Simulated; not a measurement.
How the band gap of hexagonal diamond (lonsdaleite, not graphite; C, P6₃/mmc, No. 194, 4 atoms in the cell; start mp-47) moves with the method

No measured value is used here.

| level (code) | value (eV) | cell (Å³/atom) |
|---|---|---|
| LDA | 3.03 | 5.52 |
| PBE | 3.36 | 5.71 |
| PBEsol | 3.06 | 5.63 |
| PBE-D3(BJ) | 3.31 | 5.64 |
| PBE-D4 | 3.31 | 5.64 |
| r²SCAN | 3.60 | 5.66 |
| r²SCAN-D4 | 3.58 | 5.63 |
| r²SCAN+rVV10 | 3.53 | 5.64 |
| HSE06 | 4.33 | 5.59 |
| PBE0 | 5.13 | 5.66 |

Computed values are for a static lattice.  LDA, PBE, PBEsol, PBE-D3(BJ), PBE-D4, r²SCAN, r²SCAN-D4, r²SCAN+rVV10, HSE06, PBE0: the gap is read on the k mesh or supercell of the run alone and can be too large. LDA, PBE, PBEsol, PBE-D3(BJ), PBE-D4, r²SCAN, r²SCAN-D4, r²SCAN+rVV10, HSE06: the relaxation could not lower the start's symmetry, so the cell can be a saddle point above a distorted one. Values are at the level's own equilibrium cell; PBE0 at the r²SCAN cell. K meshes differ between the levels. The program's density-functional and Hartree–Fock values are scalar-relativistic unless marked +SOC, with PAW data made under PBE.

A start named mp-… is a Materials Project structure, which need not be a measured phase.

The program is a quantum-chemistry and plane-wave code.
